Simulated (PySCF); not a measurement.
**BNH4 (SMILES BN): levels of theory compared**

Aim: a comparison of 6 runs (UPBE0/STO-6G, r2SCAN/STO-6G, CCSDT/STO-6G, CCSDTQ/STO-6G, CISD/STO-6G, UCCSD(T)/STO-6G) of BNH4. The job is set up through a Python script.

Program for the calculation: PySCF 2.14.0.

2 further runs of the same task are left out: 2 set aside as unsound or not needed.

## 1. The molecule

The species is BNH4 (6 atoms), meant as a singlet with charge 0. SMILES: `BN`. The B1–H3 distance was set to 2.634 Å, away from the relaxed value. At this shape a bond of the SMILES string is far longer than usual.

Bond lengths: B1–N2 1.385 Å, B1–H4 1.197 Å, N2–H5 1.006 Å, N2–H6 1.006 Å. Angles: B1–N2–H5 123.2°, B1–N2–H6 123.2°, N2–B1–H4 119.0°, H5–N2–H6 113.5°.

## 2. The energy at UPBE0/STO-6G (run 1)

Input file run.py:

```python
from pyscf import gto, dft

mol = gto.Mole()
mol.atom = '''
B     -0.552988     0.146457    -1.121289
N     -0.278688     1.503457    -1.084889
H      0.225800    -1.368000     0.887500
H     -1.136788    -0.302643    -2.064889
H     -0.546388     2.139757    -1.816489
H      0.207212     1.947457    -0.324389
'''
mol.max_memory = 1860
mol.verbose = 3
mol.basis = 'sto-6g'
mol.build()

calc0 = dft.UKS(mol, xc='pbe0')
calc0.conv_tol = 1e-10
calc0.grids.level = 5
calc0.kernel()
if not calc0.converged:
    calc0 = calc0.newton().run(calc0.mo_coeff, calc0.mo_occ)
for _ in range(3):
    mo, _, stable, _ = calc0.stability(return_status=True)
    if stable:
        break
    calc0.kernel(calc0.make_rdm1(mo, calc0.mo_occ))

e_final = calc0.e_tot
print('Final energy', e_final)
```

Command:

```sh
$ OMP_NUM_THREADS=1 python run.py
```

The log of the run:

```text
converged SCF energy = -81.4278472606319  <S^2> = 1.299405e-12  2S+1 = 1
<class 'pyscf.dft.uks.UKS'> wavefunction is stable in the internal stability analysis
Final energy -81.42784726063195
```

Wall time 9.3 s (1 thread of Intel Xeon Platinum 8488C (Sapphire Rapids), shared host); peak memory 0.37 GiB.

## 3. The energy at r2SCAN/STO-6G (run 2)

Input file input.py:

```python
from pyscf import gto, dft

mol = gto.M(
    atom='''
B     -0.552988     0.146457    -1.121289
N     -0.278688     1.503457    -1.084889
H      0.225800    -1.368000     0.887500
H     -1.136788    -0.302643    -2.064889
H     -0.546388     2.139757    -1.816489
H      0.207212     1.947457    -0.324389
''',
    verbose=3,
    max_memory=1860,
    spin=0,
    basis='sto-6g',
)

mf = dft.RKS(mol, xc='r2scan')
mf.grids.level = 5
mf.conv_tol = 1e-10
mf.kernel()
if not mf.converged:
    mf = mf.newton().run(mf.mo_coeff, mf.mo_occ)

e_tot = mf.e_tot
print('Final energy', e_tot)
```

Command:

```sh
$ OMP_NUM_THREADS=1 python input.py
```

The log of the run:

```text
converged SCF energy = -81.4954626451297
Final energy -81.49546264512973
```

It took 5.7 s on 1 thread of Intel Xeon Platinum 8488C (Sapphire Rapids), shared host; peak memory 0.18 GiB.

Runs 3 to 5 aren't shown in full; the table further down has their settings and results.

## 4. A single-point energy at UCCSD(T)/STO-6G (run 6)

Input file calc.py:

```python
from pyscf import gto, scf, cc

system = gto.M(
    atom=[
    ('B', (-0.552988, 0.146457, -1.121289)),
    ('N', (-0.278688, 1.503457, -1.084889)),
    ('H', (0.225800, -1.368000, 0.887500)),
    ('H', (-1.136788, -0.302643, -2.064889)),
    ('H', (-0.546388, 2.139757, -1.816489)),
    ('H', (0.207212, 1.947457, -0.324389)),
],
    spin=0,
    basis='sto-6g',
    charge=0,
    max_memory=1860,
    verbose=3,
)

myscf = scf.UHF(system)
myscf.conv_tol = 1e-10
myscf.kernel()
if not myscf.converged:
    myscf = myscf.newton().run(myscf.mo_coeff, myscf.mo_occ)
for _ in range(3):
    mo, _, stable, _ = myscf.stability(return_status=True)
    if stable:
        break
    myscf.kernel(myscf.make_rdm1(mo, myscf.mo_occ))

mycc = cc.CCSD(myscf, frozen=2)
mycc.kernel()
e_t = mycc.ccsd_t()
e_tot = mycc.e_tot + e_t
print(f'total energy: {e_tot:.8f} hartree')
```

Command:

```sh
$ OMP_NUM_THREADS=1 python calc.py
```

The log of the run:

```text
converged SCF energy = -80.9304481393305  <S^2> = 1.7180035e-11  2S+1 = 1
<class 'pyscf.scf.uhf.UHF'> wavefunction has an internal instability
converged SCF energy = -81.0615340221507  <S^2> = 0.95383562  2S+1 = 2.1943889
<class 'pyscf.scf.uhf.UHF'> wavefunction is stable in the internal stability analysis
E(UCCSD) = -81.17173334510862  E_corr = -0.1101993229579167
UCCSD(T) correction = -0.00380771354971711
total energy: -81.17554106 hartree
```

Run time: 0.91 s. Hardware: 1 thread of Intel Xeon Platinum 8488C (Sapphire Rapids), shared host; peak memory 0.12 GiB.

## 5. The series

```
run            level  follow instability  integration grid  energy (Eh)  dipole moment (D) of the reference  HOMO energy (eV)  LUMO energy (eV)  wall time
  1     UPBE0/STO-6G                 yes                 5   -81.427847                                3.26             -3.12              0.92      9.3 s
  2    r2SCAN/STO-6G                   –                 5   -81.495463                                3.35             -2.48              0.04      5.7 s
  3     CCSDT/STO-6G                   –                 –   -81.178873                                3.28             -4.84              4.30      1.6 s
  4    CCSDTQ/STO-6G                   –                 –   -81.178350                                3.28             -4.84              4.30       30 s
  5      CISD/STO-6G                   –                 –   -81.141978                                3.28             -4.84              4.30      1.2 s
  6  UCCSD(T)/STO-6G                 yes                 –   -81.175541                                1.55             -7.51              8.67     0.91 s
```

## 6. Outcome

```
                                          quantity         value
                               run 6: total energy  -81.17554 Eh
       run 6: dipole moment (Hartree–Fock density)        1.55 D
        run 6: HOMO energy (Hartree–Fock orbitals)      -7.51 eV
        run 6: LUMO energy (Hartree–Fock orbitals)       8.67 eV
      run 6: HOMO–LUMO gap (Hartree–Fock orbitals)      16.17 eV
run 6: correlation energy (2 core orbitals frozen)    -114.0 mEh
                             run 6: (T) correction     -3.81 mEh
          run 6: ⟨S²⟩ of the reference determinant         0.954
                              run 6: T1 diagnostic         0.046
```

In words: Totals of different functionals can't be ranked against each other. In runs 1, 2, 3, 4, 5, 6 the basis is minimal, so the values are rough. Spin contamination of the reference: run 6 ⟨S²⟩ = 0.95. Where it is this large, the reference is a mixture of spin states, and values that rest on it are in doubt. All runs together took 48 s, the longest 30 s.
